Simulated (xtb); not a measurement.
xtb input:

```bash
xtb mol.xyz --gfn 2 --sp --chrg 0 --uhf 1
```
mol.xyz:
```
6

C     -0.00517534    -0.10696577     0.84074838
C     -0.01360476    -0.69854769    -0.52112947
C      0.01459619     0.56938060    -0.61931483
H      0.91046776    -0.08734705     1.42564298
H     -0.92297864    -0.04704489     1.41948447
H      0.03761437     1.55118910    -1.04695191
```

### Question
What final total energy does it print?

### Answer
-7.73790 Eh (GFN2-xTB).
